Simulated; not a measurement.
Input file for the program: R-CCSD(T)/aug-cc-pV(D+d)Z on SiH4 (SMILES [SiH4]) with ghost functions, monomers drawn apart or pushed together. Files ending in .json are basis or fitting sets from the Basis Set Exchange.

Input:
```yaml
crystal:
  periodic: [false, false, false]
  atoms:
    - {symbol: Si, position_ang: [0.01753434, -0.16762224, -0.10150452]}
    - {symbol: H, position_ang: [1.06879216, 0.87345654, -0.08739598]}
    - {symbol: H, position_ang: [-1.07625700, 0.22539958, 0.81558087]}
    - {symbol: H, position_ang: [0.58978556, -1.45799786, 0.34195421]}
    - {symbol: H, position_ang: [-0.52126322, -0.30918478, -1.47336801]}
basis:
  gaussian:
    orbitals: aug-cc-pV_D+d_Z.json
    ghost_atoms:
      - {symbol: Si, position_ang: [-0.01394560, 0.13339302, 3.50184379]}
      - {symbol: H, position_ang: [-0.82028162, -1.08307280, 3.25883682]}
      - {symbol: H, position_ang: [1.12135556, 0.16735195, 2.55221939]}
      - {symbol: H, position_ang: [0.50748220, 0.11408513, 4.88751445]}
      - {symbol: H, position_ang: [-0.85480058, 1.33503329, 3.30575579]}
magnetization: {spin_polarized: false}
correlation: {method: ccsd_t, electrons: outside_noble_gas}
scf: {lower_state_search: off}
```

Output:

```
WARN dft: RAYON_NUM_THREADS=1 ignored (pool sized by the plan → 1); use --threads N
Functional definition: HF
these checks for a lower state are left out or cut short: stability, starts, cluster_reference, orbital_swaps, neighbouring_geometries, increment
integrals: 0.29 GiB planned
1187 factors; integrals over basis functions are off by at most 1.5e-3 eV
mean field: 0.28 GiB planned
mean field evaluation 1: about -7924.6949 eV, gradient 9.7e0 eV
mean field evaluation 2: about -7924.6942 eV, gradient 9.7e0 eV
mean field evaluation 4: about -7925.3322 eV, gradient 3.2e-1 eV
mean field evaluation 8: about -7925.3330 eV, gradient 1.5e-5 eV
mean field -7925.33295020 eV, -291.2506139362 hartree, gradient 7.8e-7 eV, S^2 0.000000; 0 other end points of the search recorded, 0 dependent functions left out
5 core orbitals not correlated
reference -7925.33295020 eV, -291.2506139362 hartree; 4, 4 occupied and 127, 127 virtual orbitals, 1187 factors
second order -3.31913462 eV of doubles, -0.00000000 eV of singles
coupled cluster: 0.75 GiB planned
cycle   1  -3.95940520 eV  change   -6.4e-1 eV  update   5.6e-2
cycle   2  -4.18414751 eV  change   -2.2e-1 eV  update   1.9e-2
cycle   3  -4.18813049 eV  change   -4.0e-3 eV  update   4.2e-3
cycle   4  -4.18698933 eV  change    1.1e-3 eV  update   1.4e-3
cycle   5  -4.18678328 eV  change    2.1e-4 eV  update   4.1e-4
cycle   6  -4.18674157 eV  change    4.2e-5 eV  update   9.6e-5
cycle   7  -4.18674190 eV  change   -3.3e-7 eV  update   2.8e-5
cycle   8  -4.18674735 eV  change   -5.4e-6 eV  update   7.4e-6
perturbative correction -0.07966510 eV, -0.0029276382 hartree
Total energy: -7929.59936264 eV, -291.4074017015 hartree
Checks for a lower state left out: stability, starts, cluster_reference, orbital_swaps, neighbouring_geometries, increment
```

The run converged.

Cost: around 8 core-seconds (rough).
